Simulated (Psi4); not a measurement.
# MN15/def2-TZVPP (sweep point 4) run of H3PO2 (SMILES O=[PH2]O)

Aim: the energy change on altering one bond length of H3PO2 at MN15/def2-TZVPP (sweep point 4), from 2 runs. 

The calculation is run with Psi4 1.11.

## 1. Starting point

H3PO2: 6 atoms, total charge 0, spin state singlet. As SMILES, `O=[PH2]O`. The coordinates come from a GFN2-xTB relaxation. This is one conformer, not always the lowest.

Bond lengths: O1–P2 1.446 Å, P2–O3 1.599 Å, P2–H4 1.390 Å, P2–H5 1.390 Å, O3–H6 0.959 Å. Angles: O1–P2–O3 111.7°, O1–P2–H4 116.1°, O1–P2–H5 116.0°, O3–P2–H4 103.6°, O3–P2–H5 103.7°, P2–O3–H6 115.9°, H4–P2–H5 104.3°.

## 2. The energy at MN15/def2-TZVPP (sweep point 4)

The input, calc.inp:

```
memory 1.6 GB

molecule {
  O     -0.54446789    -2.86644997    -1.71692957
  P     -0.30590887    -0.34032078    -0.70193877
  O      1.01187275    -0.34971272     2.01620549
  H     -2.55354912     0.95678723    -0.29600670
  H      1.16439255     1.32932784    -2.09855976
  H      1.22766058     1.27036839     2.79721040
  units bohr
  symmetry c1
}

set {
  basis def2-TZVPP
  puream true
  scf_type pk
  dft_radial_points 99
  dft_spherical_points 590
}

energy_value, wavefunction = energy("mn15", return_wfn=True)
print_variables()
```

Started as:

```bash
psi4 -i calc.inp -o calc.out -n 1
```

calc.out:

```text
[...]
  Running in c1 symmetry.
[...]
  Nuclear repulsion =  125.548169897646829
[...]
  Multiplicity = 1
[...]
  Nalpha       = 17
  Nbeta        = 17
[...]
    Number of basis functions: 146
[...]
   @RKS iter   1:  -493.16133074301223    5.12926e-02   6.54879e-03 DIIS/ADIIS
[...]
   @RKS iter   8:  -493.46846696151653   -2.14150e-07   7.65799e-07 DIIS
[...]
    Orbital Energies [Eh]
    ---------------------
    Doubly Occupied:
       1A    -76.195206     2A    -18.864727     3A    -18.775917
       4A     -6.456144     5A     -4.815649     6A     -4.812989
       7A     -4.811607     8A     -1.118099     9A     -1.019381
      10A     -0.688690    11A     -0.605292    12A     -0.527652
      13A     -0.469867    14A     -0.428982    15A     -0.409017
      16A     -0.362080    17A     -0.341664
[...]
  @RKS Final Energy:  -493.46846696151653
   => Energetics <=
    Nuclear Repulsion Energy =            125.5481698976468294
    One-Electron Energy =                -930.6220469649650795
    Two-Electron Energy =                 335.3415611671562715
    DFT Exchange-Correlation Energy =     -23.7361510613545832
    Empirical Dispersion Energy =           0.0000000000000000
    VV10 Nonlocal Energy =                  0.0000000000000000
    Total Energy =                       -493.4684669615165262
[...]
 Multipole Moments:
 ------------------------------------------------------------------------------------
     Multipole            Electronic (a.u.)      Nuclear  (a.u.)        Total (a.u.)
 ------------------------------------------------------------------------------------
 L = 1.  Multiply by 2.5417464519 to convert [e a0] to [Debye]
 Dipole X            :         -0.0160571            0.1029865            0.0869294
 Dipole Y            :         -0.9690879            2.8125741            1.8434863
 Dipole Z            :         -0.2337916            0.7946816            0.5608899
 Magnitude           :                                                    1.9288846
[...]
```

It took 56 s on 1 thread of Intel Xeon Platinum 8375C at 2.90GHz (Ice Lake), shared host; peak memory 1.2 GiB.

## 3. The distorted shape at the same level

The input, h3o2p.inp:

```
memory 1600 mb

molecule system {
  0 1
  O     -1.72073737    -4.20219910    -0.59960632
  P     -1.48217834    -1.67606991     0.41538448
  O     -0.16439672    -1.68546185     3.13352874
  H     -3.72981859    -0.37896190     0.82131655
  H      1.16439255     1.32932784    -2.09855976
  H      0.05139110    -0.06538074     3.91453365
  units bohr
  symmetry c1
}

set basis def2-TZVPP
set puream true
set scf_type pk
set dft_radial_points 99
set dft_spherical_points 590

energy('mn15')
```

Started as:

```bash
psi4 h3o2p.inp h3o2p.out -n 1
```

h3o2p.out:

```text
[...]
  Running in c1 symmetry.
[...]
  Nuclear repulsion =  121.874467872319016
[...]
  Multiplicity = 1
[...]
  Nalpha       = 17
  Nbeta        = 17
[...]
    Number of basis functions: 146
[...]
   @RKS iter   1:  -492.98282207443594   -1.82680e-02   6.78349e-03 ADIIS/DIIS
[...]
   @RKS iter  10:  -493.34847128038263   -1.69355e-08   3.45623e-07 DIIS
[...]
    Orbital Energies [Eh]
    ---------------------
    Doubly Occupied:
       1A    -76.232269     2A    -18.890086     3A    -18.815647
       4A     -6.490668     5A     -4.849715     6A     -4.848558
       7A     -4.845802     8A     -1.139317     9A     -1.050107
      10A     -0.696380    11A     -0.609499    12A     -0.508705
      13A     -0.489743    14A     -0.448510    15A     -0.411158
      16A     -0.389405    17A     -0.293736
[...]
  @RKS Final Energy:  -493.34847128038263
   => Energetics <=
    Nuclear Repulsion Energy =            121.8744678723190162
    One-Electron Energy =                -922.5028578585961441
    Two-Electron Energy =                 330.9162322023618117
    DFT Exchange-Correlation Energy =     -23.6363134964672739
    Empirical Dispersion Energy =           0.0000000000000000
    VV10 Nonlocal Energy =                  0.0000000000000000
    Total Energy =                       -493.3484712803826255
[...]
 Multipole Moments:
 ------------------------------------------------------------------------------------
     Multipole            Electronic (a.u.)      Nuclear  (a.u.)        Total (a.u.)
 ------------------------------------------------------------------------------------
 L = 1.  Multiply by 2.5417464519 to convert [e a0] to [Debye]
 Dipole X            :         -1.0632504            0.6684376           -0.3948127
 Dipole Y            :         -2.2024222            3.4546896            1.2522674
 Dipole Z            :          0.7799488            0.2575668            1.0375156
 Magnitude           :                                                    1.6734663
[...]
```

It took 60 s on 1 thread of Intel Xeon Platinum 8375C at 2.90GHz (Ice Lake), shared host; peak memory 1.2 GiB.

## 4. What came out

At MN15/def2-TZVPP (sweep point 4):

```
                                                         quantity          value
                                        first shape: total energy  -493.46847 Eh
                                       first shape: dipole moment         4.90 D
                                         first shape: HOMO energy       -9.30 eV
                                         first shape: LUMO energy        0.96 eV
                                       first shape: HOMO–LUMO gap       10.26 eV
                                    distorted shape: total energy  -493.34847 Eh
                                   distorted shape: dipole moment         4.25 D
                                     distorted shape: HOMO energy       -7.99 eV
                                     distorted shape: LUMO energy       -2.70 eV
                                   distorted shape: HOMO–LUMO gap        5.29 eV
energy change with the P2–H5 bond stretched from 1.390 to 2.502 Å       3.265 eV
```

With the P2–H5 bond stretched from 1.390 to 2.502 Å the energy rises by 3.27 eV (315 kJ/mol). The first shape isn't relaxed at this level, so the change isn't measured from a minimum. A restricted reference can't describe the breaking bond well at this length.
